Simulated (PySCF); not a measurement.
**One shape, several levels: CH5P (SMILES C=[PH3])**

Aim: a comparison of 6 runs (M06-2X/STO-3G, PBE/STO-3G, PBE0/STO-3G, SVWN5/STO-3G, r2SCAN/STO-3G, CCSDTQ/STO-3G) of CH5P. 

The results are computed with PySCF 2.14.0.

### Step 1. The structure to begin with

CH5P: 7 atoms, total charge 0, spin state singlet. SMILES: `C=[PH3]`. Geometry: relaxed at GFN2-xTB.

Bond lengths: C1–P2 1.692 Å, C1–H3 1.088 Å, C1–H4 1.088 Å, P2–H5 1.426 Å, P2–H6 1.380 Å, P2–H7 1.380 Å. Angles: C1–P2–H5 137.6°, C1–P2–H6 109.7°, C1–P2–H7 109.8°, P2–C1–H3 110.9°, P2–C1–H4 110.8°, H5–P2–H6 96.2°, H5–P2–H7 96.2°, H6–P2–H7 102.0°, H3–C1–H4 111.4°.

### Step 2. A single-point energy at M06-2X/STO-3G (run 1)

run.py reads:

```python
from pyscf import gto, dft

molecule = gto.Mole()
molecule.atom = '''
C       -0.281680      -1.050340       0.348250
P        0.149100       0.529870      -0.077390
H        0.421910      -1.770040      -0.065370
H       -1.301990      -1.269010       0.039840
H        0.297370       1.296230      -1.271240
H       -0.671430       1.427630       0.575220
H        1.386720       0.835670       0.450710
'''
molecule.spin = 0
molecule.max_memory = 1860
molecule.charge = 0
molecule.basis = 'sto-3g'
molecule.verbose = 4
molecule.build()

mf = dft.RKS(molecule, xc='m06-2x')
mf.conv_tol = 1e-10
mf.grids.level = 5
mf.kernel()
if not mf.converged:
    mf = mf.newton().run(mf.mo_coeff, mf.mo_occ)

etot = mf.e_tot
print('Final energy', etot)
```

Started as:

```
$ OMP_NUM_THREADS=1 python run.py
```

Log:

```text
PySCF version 2.14.0

[... 74 lines left out ...]
converged SCF energy = -377.954003048477
Final energy -377.954003048477
```

Wall time 4.5 s (1 thread of Arm Neoverse V1, shared host); peak memory 0.21 GiB.

### Step 3. A single-point energy at PBE/STO-3G (run 2)

job.py reads:

```python
from pyscf import gto, dft

system = gto.Mole()
system.atom = '''
C       -0.281680      -1.050340       0.348250
P        0.149100       0.529870      -0.077390
H        0.421910      -1.770040      -0.065370
H       -1.301990      -1.269010       0.039840
H        0.297370       1.296230      -1.271240
H       -0.671430       1.427630       0.575220
H        1.386720       0.835670       0.450710
'''
system.charge = 0
system.max_memory = 1860
system.basis = 'sto-3g'
system.spin = 0
system.verbose = 4
system.build()

ks = dft.RKS(system, xc='pbe')
ks.conv_tol = 1e-10
ks.grids.level = 5
ks.kernel()
if not ks.converged:
    ks = ks.newton().run(ks.mo_coeff, ks.mo_occ)

e_tot = ks.e_tot
print('E = %.10f Eh' % e_tot)
```

Started as:

```
$ OMP_NUM_THREADS=1 python job.py
```

Log:

```text
PySCF version 2.14.0

[... 78 lines left out ...]
converged SCF energy = -377.728844576786
E = -377.7288445768 Eh
```

Run time: 3.6 s. Hardware: 1 thread of Arm Neoverse V1, shared host; peak memory 0.2 GiB.

### Step 4. A single-point energy at PBE0/STO-3G (run 3)

job.py reads:

```python
from pyscf import gto, dft

mol = gto.Mole()
mol.atom = '''
C     -0.532298    -1.984855     0.658097
P      0.281758     1.001309    -0.146246
H      0.797294    -3.344891    -0.123531
H     -2.460405    -2.398081     0.075287
H      0.561948     2.449520    -2.402295
H     -1.268819     2.697830     1.087008
H      2.620521     1.579187     0.851718
'''
mol.unit = 'bohr'
mol.max_memory = 1860
mol.basis = 'sto-3g'
mol.verbose = 4
mol.spin = 0
mol.build()

mf = dft.RKS(mol)
mf.xc = 'pbe0'
mf.grids.level = 5
mf.conv_tol = 1e-10
mf.kernel()
if not mf.converged:
    mf = mf.newton().run(mf.mo_coeff, mf.mo_occ)

e_tot = mf.e_tot
print('E = %.10f Eh' % e_tot)
```

Started as:

```
$ OMP_NUM_THREADS=1 python job.py
```

Log:

```text
PySCF version 2.14.0

[... 72 lines left out ...]
converged SCF energy = -377.786169239715
E = -377.7861692397 Eh
```

It took 3.3 s on 1 thread of Arm Neoverse V1, shared host; peak memory 0.2 GiB.

Runs 4 to 5 aren't shown in full; the table further down has their settings and results.

### Step 5. The energy at CCSDTQ/STO-3G (run 6)

run.py reads:

```python
from pyscf import gto, cc

mol = gto.M(
    atom='''
C     -0.532298    -1.984855     0.658097
P      0.281758     1.001309    -0.146246
H      0.797294    -3.344891    -0.123531
H     -2.460405    -2.398081     0.075287
H      0.561948     2.449520    -2.402295
H     -1.268819     2.697830     1.087008
H      2.620521     1.579187     0.851718
''',
    max_memory=1860,
    unit='bohr',
    verbose=3,
    basis='sto-3g',
)

mf = mol.RHF()
mf.conv_tol = 1e-10
mf.kernel()
if not mf.converged:
    mf = mf.newton().run(mf.mo_coeff, mf.mo_occ)

mycc = cc.CCSDTQ(mf, frozen=6)
mycc.kernel()
energy = mycc.e_tot
print('E(%s) = %.9f' % ('CCSDTQ', energy))
```

Started as:

```
$ OMP_NUM_THREADS=1 python run.py
```

Log:

```text
converged SCF energy = -377.041002180467
_make_eris_incore_RCCSDTQ
RCCSDTQ converged
E(RCCSDTQ) = -377.174309342824   E_corr = -0.1333071623567403
E_corr(same-spin) = -0.00921986605229837
E_corr(oppo-spin) = -0.124087296304442
E(CCSDTQ) = -377.174309343
```

It took 27 s on 1 thread of Arm Neoverse V1, shared host; peak memory 0.17 GiB.

### Step 6. Overview of the runs

```
run          level  integration grid  frozen core orbitals  energy (Eh)  dipole moment (D) of the reference  HOMO energy (eV)  LUMO energy (eV)  wall time
  1  M06-2X/STO-3G                 5                     –  -377.954003                                3.21             -2.64              6.91      4.5 s
  2     PBE/STO-3G                 5                     –  -377.728845                                2.85             -0.20              4.84      3.6 s
  3    PBE0/STO-3G                 5                     –  -377.786169                                3.15             -1.38              6.03      3.3 s
  4   SVWN5/STO-3G                 5                     –  -376.254088                                2.97              0.05              5.01      2.4 s
  5  r2SCAN/STO-3G                 5                     –  -377.920394                                2.98             -0.48              5.14      4.8 s
  6  CCSDTQ/STO-3G                 –                     6  -377.174309                                3.85             -4.52             10.69       27 s
```

### Step 7. What came out

| quantity | value |
| --- | --- |
| run 6: total energy | -377.17431 Eh |
| run 6: dipole moment (Hartree–Fock density) | 3.85 D |
| run 6: HOMO energy (Hartree–Fock orbitals) | -4.52 eV |
| run 6: LUMO energy (Hartree–Fock orbitals) | 10.69 eV |
| run 6: HOMO–LUMO gap (Hartree–Fock orbitals) | 15.21 eV |
| run 6: correlation energy (6 core orbitals frozen) | -133.3 mEh |
| run 6: T1 diagnostic | 0.019 |

What this shows: Over runs 1, 2, 3, 4, 5 the dipole moment (its size) runs from 2.85 D (PBE/STO-3G) to 3.21 D (M06-2X/STO-3G). Over runs 1, 2, 3, 4, 5 the HOMO–LUMO gap runs from 4.96 eV (SVWN5/STO-3G) to 9.54 eV (M06-2X/STO-3G). Totals of different functionals can't be ranked against each other. In runs 1, 2, 3, 4, 5, 6 the basis is minimal, so the values are rough. All runs together took 46 s, the longest 27 s.
